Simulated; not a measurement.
in.yaml

```yaml
crystal:
  periodic: [false, false, false]
  atoms:
    - {symbol: Mo, position_ang: [0.000000, 0.000000, 0.000000]}
    - {symbol: H, position_ang: [0.000000, 0.000000, 1.351000]}
basis:
  gaussian: {orbitals: def2-SVP}
total_charge: 1
magnetization: {spin_polarized: true, initial_magnetization: 2}
hamiltonian: {xc: hf}
output: {orbitals: {seedname: orbitals}}
```

```sh
$ dft run in.yaml --threads 1 --pin off --events-out ev --progress --plain --max-ram 2393MiB
```

Log:

```
380 factors; integrals over basis functions are off by at most 1.5e-3 eV
mean field evaluation 1: about -1838.8305 eV, gradient 1.7e1 eV
mean field evaluation 2: about -1838.8355 eV, gradient 1.7e1 eV
mean field evaluation 4: about -1840.0572 eV, gradient 1.6e0 eV
mean field evaluation 8: about -1839.9685 eV, gradient 8.6e-1 eV
mean field evaluation 16: about -1841.9855 eV, gradient 4.5e-4 eV
mean field evaluation 32: about -1843.0612 eV, gradient 3.2e-2 eV
mean field evaluation 64: about -1842.2756 eV, gradient 6.2e-1 eV
mean field evaluation 96: about -1843.0292 eV, gradient 1.1e-1 eV
mean field evaluation 128: about -1842.3029 eV, gradient 3.1e-1 eV
mean field evaluation 160: about -1842.5658 eV, gradient 1.3e0 eV
mean field evaluation 192: about -1842.0237 eV, gradient 2.0e-2 eV
mean field evaluation 224: about -1841.7591 eV, gradient 9.6e-1 eV
mean field evaluation 256: about -1841.7450 eV, gradient 5.3e-1 eV
mean field evaluation 288: about -1843.0241 eV, gradient 1.3e0 eV
mean field evaluation 320: about -1841.9076 eV, gradient 4.4e0 eV
mean field evaluation 352: about -1841.7578 eV, gradient 6.3e-1 eV
mean field evaluation 384: about -1842.7941 eV, gradient 5.7e-1 eV
mean field evaluation 416: about -1839.9703 eV, gradient 1.8e-2 eV
mean field evaluation 448: about -1840.4904 eV, gradient 5.9e0 eV
mean field -1843.06117088 eV, -67.7312487583 hartree, gradient 2.3e-6 eV, S^2 3.009517; 13 other end points of the search recorded, 0 dependent functions left out
reference -1843.06117088 eV, -67.7312487583 hartree; 8, 6 occupied and 28, 30 virtual orbitals, 380 factors
Total energy: -1843.06117088 eV, -67.7312487583 hartree
```

Ran on 1 thread of Arm Neoverse V1, shared host: 1.4 s wall, 0.07 GiB peak host memory.
